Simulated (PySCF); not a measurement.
Molecule: `CCN=C=O`, C3H5NO.

Molfile (atoms numbered from 1):
```
C3H5NO
     RDKit          3D

 10  9  0  0  0  0  0  0  0  0999 V2000
   -1.1105   -0.3791    0.0674 C   0  0  0  0  0  0  0  0  0  0  0  0
   -0.1614    0.8052    0.0113 C   0  0  0  0  0  0  0  0  0  0  0  0
    1.2070    0.4299   -0.1243 N   0  0  0  0  0  0  0  0  0  0  0  0
    2.0057   -0.4600   -0.1381 C   0  0  0  0  0  0  0  0  0  0  0  0
    2.8654   -1.2573   -0.1681 O   0  0  0  0  0  0  0  0  0  0  0  0
   -2.1492   -0.0331    0.1761 H   0  0  0  0  0  0  0  0  0  0  0  0
   -1.0440   -0.9797   -0.8523 H   0  0  0  0  0  0  0  0  0  0  0  0
   -0.8751   -1.0314    0.9221 H   0  0  0  0  0  0  0  0  0  0  0  0
   -0.4237    1.4649   -0.8324 H   0  0  0  0  0  0  0  0  0  0  0  0
   -0.2646    1.4218    0.9203 H   0  0  0  0  0  0  0  0  0  0  0  0
  1  2  1  0
  2  3  1  0
  3  4  2  0
  4  5  2  0
  1  6  1  0
  1  7  1  0
  1  8  1  0
  2  9  1  0
  2 10  1  0
M  END
```

Geometry PBE0-D3(BJ)/def2-SVP throughout; GIAO in PySCF 2.14, gas phase, one conformer, non-relativistic; equivalent atoms averaged; basis pcSseg-2.

For orientation, mPW1PW91 gives these shifts δ (against TMS, NH3, H2O at the same level): C4 125.9, C2 40.1, C1 20.3, N3 44.4, O5 128.4, H9/H10 3.20, H6/H7/H8 1.28 ppm.

A run gave: C4 125.8, C2 39.9, C1 20.2, N3 45.1, O5 128.7, H9/H10 3.21, H6/H7/H8 1.29 ppm (shifts δ (against TMS, NH3, H2O at the same level)).

Question: Which functional was used in that run?
A. BP86
B. PBE
C. KT2
D. PBE0

Answer: D. C4 tells them apart best: PBE0 gives 125.8, BP86 gives 120.2, PBE gives 120.5, KT2 gives 116.5 ppm.

Wall-clock times with 10 atoms in the input: mPW1PW91/pcSseg-2 NMR shielding, 19 s; PBE0/pcSseg-2 NMR shielding, 19 s; BP86/pcSseg-2 NMR shielding, 27 s; PBE/pcSseg-2 NMR shielding, 28 s. They ran on one thread of Arm Neoverse V2. The times give a sense of scale, and aren't a controlled comparison. The hosts were shared with other jobs.
